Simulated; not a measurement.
Job for the program: U-CCSD(T)/cc-pVDZ on CH4O (SMILES CO), a point of a bond scan (R = 0.962 Å).

Input:
```yaml
crystal:
  periodic: [false, false, false]
  atoms:
    - {symbol: C, position_ang: [-0.62975669, 0.15473928, 0.15036511]}
    - {symbol: O, position_ang: [0.67883928, -0.24765555, -0.22921204]}
    - {symbol: H, position_ang: [-0.79856416, 0.05001788, 1.22795987]}
    - {symbol: H, position_ang: [-1.32460837, -0.50222009, -0.37088788]}
    - {symbol: H, position_ang: [-0.84623247, 1.18809559, -0.14286853]}
    - {symbol: H, position_ang: [1.31723090, 0.31691533, 0.21730226]}
basis:
  gaussian:
    orbitals: cc-pVDZ
correlation: {method: ccsd_t, electrons: outside_noble_gas}
scf: {omitted_lower_state_checks: [cluster_reference]}
magnetization: {spin_polarized: true, initial_magnetization: 0}
```

Program output:

```
WARN dft: RAYON_NUM_THREADS=1 ignored (pool sized by the plan → 1); use --threads N
Functional definition: HF
these checks for a lower state are left out or cut short: cluster_reference
integrals: 0.02 GiB planned
430 factors; integrals over basis functions are off by at most 1.4e-3 eV
mean field: 0.09 GiB planned
mean field evaluation 1: about -3129.1113 eV, gradient 1.9e1 eV
mean field evaluation 2: about -3129.1798 eV, gradient 1.9e1 eV
mean field evaluation 4: about -3130.6275 eV, gradient 1.7e0 eV
mean field evaluation 8: about -3130.6446 eV, gradient 4.7e-4 eV
mean field -3130.64461452 eV, -115.0490675567 hartree, gradient 4.4e-6 eV, S^2 0.000000; 0 other end points of the search recorded, 0 dependent functions left out
2 core orbitals not correlated
reference -3130.64461452 eV, -115.0490675567 hartree; 7, 7 occupied and 39, 39 virtual orbitals, 430 factors
second order -9.20931916 eV of doubles, -0.00000000 eV of singles
coupled cluster: 0.13 GiB planned
cycle   1  -9.61561653 eV  change   -4.1e-1 eV  update   5.6e-2
cycle   2  -9.84613940 eV  change   -2.3e-1 eV  update   1.6e-2
cycle   3  -9.88694782 eV  change   -4.1e-2 eV  update   6.3e-3
cycle   4  -9.88685365 eV  change    9.4e-5 eV  update   1.4e-3
cycle   5  -9.88692032 eV  change   -6.7e-5 eV  update   4.9e-4
cycle   6  -9.88694132 eV  change   -2.1e-5 eV  update   1.6e-4
cycle   7  -9.88690261 eV  change    3.9e-5 eV  update   5.4e-5
cycle   8  -9.88690260 eV  change    5.9e-9 eV  update   1.7e-5
perturbative correction -0.21039818 eV, -0.0077319903 hartree
Total energy: -3140.74191530 eV, -115.4201365161 hartree
Checks for a lower state left out: cluster_reference
```

The run converged.

Cost: about 2.2 core-seconds (a rough figure).
